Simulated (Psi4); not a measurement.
# UB3LYP/6-31G(d) (spherical functions) run of AlO (SMILES [O]=[Al])

Aim: the vertical doublet–quartet gap of AlO at UB3LYP/6-31G* (spherical functions), from 2 runs. 

The results are computed with Psi4 1.11.

1 further run of the same task is left out (it didn't finish).

**1. The molecule**

The species is AlO (2 atoms), meant as a doublet with charge 0. As SMILES, `[O]=[Al]`. The coordinates come from a PBE0-D4/def2-TZVP relaxation.

Bond lengths: O1–Al2 1.620 Å.

**2. Energy and gradient at UB3LYP/6-31G(d) (spherical functions)**

Input file input.inp:

```
memory 2200 mb

molecule {
  0 2
  O
  Al 1 R2

  R2 = 1.61989
  symmetry c1
}

set {
  basis 6-31G*
  reference uks
  puream true
  e_convergence 1e-09
  d_convergence 1e-08
  scf_type pk
  dft_radial_points 99
  dft_spherical_points 590
  maxiter 100
}

result, w = gradient('b3lyp', return_wfn=True)
oeprop(w, 'WIBERG_LOWDIN_INDICES', 'MAYER_INDICES', 'MULLIKEN_CHARGES', title='B3LYP')
```

On the command line:

```
$ psi4 -i input.inp -o input.out -n 1
```

input.out:

```text
[...]
  Running in c1 symmetry.
[...]
  Nuclear repulsion =   33.974177203192809
[...]
  Multiplicity = 2
[...]
  Nalpha       = 11
  Nbeta        = 10
[...]
    Number of basis functions: 32
[...]
   @UKS iter   1:  -317.15701007900969   -1.49242e-01   2.96976e-02 DIIS/ADIIS
[...]
   @UKS iter  13:  -317.60771496638785   -4.40536e-11   3.44554e-09 DIIS
[...]
   @S^2 Observed:                7.572106609E-01
[...]
    Orbital Energies [Eh]
    ---------------------
    Alpha Occupied:
       1A    -56.059954     2A    -19.119383     3A     -4.158517
       4A     -2.710480     5A     -2.710480     6A     -2.710060
       7A     -0.892640     8A     -0.378310     9A     -0.287608
      10A     -0.287608    11A     -0.272400
    Alpha Virtual:
      12A     -0.047782    13A     -0.047782    14A      0.033284
      15A      0.115907    16A      0.182822    17A      0.182822
      18A      0.287256    19A      0.453441    20A      0.453441
      21A      0.522168    22A      0.522168    23A      0.825145
      24A      1.012625    25A      1.012625    26A      1.050973
[...]
  @UKS Final Energy:  -317.60771496638785
   => Energetics <=
    Nuclear Repulsion Energy =             33.9741772031928093
    One-Electron Energy =                -508.7013927539120459
    Two-Electron Energy =                 179.0837677017793794
    DFT Exchange-Correlation Energy =     -21.9642671174479780
    Empirical Dispersion Energy =           0.0000000000000000
    VV10 Nonlocal Energy =                  0.0000000000000000
    Total Energy =                       -317.6077149663878458
[...]
 Multipole Moments:
 ------------------------------------------------------------------------------------
     Multipole            Electronic (a.u.)      Nuclear  (a.u.)        Total (a.u.)
 ------------------------------------------------------------------------------------
 L = 1.  Multiply by 2.5417464519 to convert [e a0] to [Debye]
 Dipole X            :          0.0000000            0.0000000            0.0000000
 Dipole Y            :         -0.0000000            0.0000000           -0.0000000
 Dipole Z            :          1.9665819           -0.5640171            1.4025648
 Magnitude           :                                                    1.4025648
[...]
  -Total Gradient:
     Atom            X                  Y                   Z
    ------   -----------------  -----------------  -----------------
       1       -0.000000000000     0.000000000000     0.014027989950
       2        0.000000000000     0.000000000000    -0.014028776788
[...]
  Mulliken Charges: (a.u.)
   Center  Symbol    Alpha    Beta     Spin     Total
       1     O     4.48349  4.04096  0.44253 -0.52445
       2    AL     6.51651  5.95904  0.55747  0.52445
   Total alpha = 11.00000, Total beta = 10.00000, Total charge =  0.00000
  Mayer Bond Indices:
  Total Bond Index:
  Irrep: 1 Size: 2 x 2
                 1                   2
[...]
```

Run time: 16 s. Hardware: 1 thread of Intel Xeon at 2.50GHz (Skylake/Cascade Lake), shared host; peak memory 0.3 GiB.

**3. The quartet: the energy at UB3LYP/6-31G(d) (spherical functions)**

Input file input.json:

```json
{
  "schema_name": "qcschema_input",
  "schema_version": 1,
  "molecule": {
    "schema_name": "qcschema_molecule",
    "schema_version": 2,
    "symbols": ["O", "Al"],
    "geometry": [0.0, 0.0, -0.04709198, 0.0, 0.0, 3.01405648],
    "molecular_charge": 0,
    "molecular_multiplicity": 4,
    "fix_symmetry": "c1",
    "fix_com": true,
    "fix_orientation": true
  },
  "driver": "energy",
  "model": {
    "method": "b3lyp",
    "basis": "6-31G*"
  },
  "keywords": {
    "reference": "uks",
    "puream": true,
    "e_convergence": 1e-09,
    "d_convergence": 1e-08,
    "scf_type": "pk",
    "dft_radial_points": 99,
    "dft_spherical_points": 590,
    "maxiter": 100,
    "scf_properties": ["MAYER_INDICES", "DIPOLE", "QUADRUPOLE"]
  }
}
```

On the command line:

```
$ psi4 --qcschema input.json -n 1 --memory 2200MB
```

stdout:

```text
[...]
  Running in c1 symmetry.
[...]
  Nuclear repulsion =   33.974177129586195
[...]
  Multiplicity = 4
[...]
  Nalpha       = 12
  Nbeta        = 9
[...]
    Number of basis functions: 32
[...]
   @UKS iter   1:  -317.38380829896062   -3.76040e-01   1.30361e-02 DIIS/ADIIS
[...]
   @UKS iter  12:  -317.46435867991613   -5.34328e-12   6.29252e-09 DIIS
[...]
   @S^2 Observed:                3.752887040E+00
[...]
    Orbital Energies [Eh]
    ---------------------
    Alpha Occupied:
       1A    -56.074821     2A    -19.214930     3A     -4.176209
       4A     -2.729171     5A     -2.728487     6A     -2.727392
       7A     -1.005086     8A     -0.443713     9A     -0.438439
      10A     -0.375700    11A     -0.296491    12A     -0.132902
    Alpha Virtual:
      13A     -0.067391    14A      0.008909    15A      0.112750
      16A      0.158973    17A      0.171523    18A      0.262850
      19A      0.418484    20A      0.423039    21A      0.472610
      22A      0.491528    23A      0.779175    24A      0.903169
      25A      0.942816    26A      0.997364    27A      1.384147
[...]
  @UKS Final Energy:  -317.46435867991613
   => Energetics <=
    Nuclear Repulsion Energy =             33.9741771295861952
    One-Electron Energy =                -507.5936878319150196
    Two-Electron Energy =                 178.1176790370022331
    DFT Exchange-Correlation Energy =     -21.9625270145894973
    Empirical Dispersion Energy =           0.0000000000000000
    VV10 Nonlocal Energy =                  0.0000000000000000
    Total Energy =                       -317.4643586799161312
[...]
 Multipole Moments:
 ------------------------------------------------------------------------------------
     Multipole            Electronic (a.u.)      Nuclear  (a.u.)        Total (a.u.)
 ------------------------------------------------------------------------------------
 L = 1.  Multiply by 2.5417464519 to convert [e a0] to [Debye]
 Dipole X            :          0.0000000            0.0000000            0.0000000
 Dipole Y            :          0.0000000            0.0000000            0.0000000
 Dipole Z            :        -38.2113531           38.8059984            0.5946453
 Magnitude           :                                                    0.5946453
 L = 2.  Multiply by 1.3450342976 to convert [e a0^2] to [Debye ang]
 Quadrupole XX       :        -15.8351009            0.0000000          -15.8351009
 Quadrupole XY       :         -0.4022696            0.0000000           -0.4022696
[...]
```

The result, in JSON:

```text
{
 "driver": "energy",
 "model": {
  "method": "b3lyp",
  "basis": "6-31G*"
 },
 "success": true,
 "return_result": -317.46435867991613,
 "properties": {
  "calcinfo_nbasis": 32,
  "calcinfo_nmo": 32,
  "calcinfo_nalpha": 12,
  "calcinfo_nbeta": 9,
  "calcinfo_natom": 2,
  "nuclear_repulsion_energy": 33.974177129586195,
  "return_energy": -317.46435867991613,
  "scf_one_electron_energy": -507.593687831915,
  "scf_two_electron_energy": 178.11767903700223,
  "scf_xc_energy": -21.962527014589497,
  "scf_dipole_moment": [4.993934681222896e-15, 8.870136706810579e-16, 0.5946453243556249],
  "scf_total_energy": -317.46435867991613,
  "scf_iterations": 12
 }
}
```

Run time: 14 s. Hardware: 1 thread of Intel Xeon at 2.50GHz (Skylake/Cascade Lake), shared host; peak memory 0.29 GiB.

**4. Summary of results**

At UB3LYP/6-31G* (spherical functions):

| quantity | value |
| --- | --- |
| doublet: total energy | -317.60771 Eh |
| doublet: dipole moment | 3.56 D |
| doublet: HOMO energy (highest over α and β) | -7.41 eV |
| doublet: LUMO energy (lowest over α and β) | -4.57 eV |
| doublet: ⟨S²⟩ | 0.757 |
| doublet: largest force on an atom | 0.721 eV/Å |
| quartet: total energy | -317.46436 Eh |
| quartet: dipole moment | 1.51 D |
| quartet: HOMO energy (highest over α and β) | -3.62 eV |
| quartet: ⟨S²⟩ | 3.753 |
| vertical energy of the quartet above the doublet | 3.901 eV |

In words: At this shape the quartet lies 3.90 eV (90 kcal/mol) above the doublet. The largest force (doublet) is 0.72 eV/Å: the shape isn't a stationary point for this species at this level.
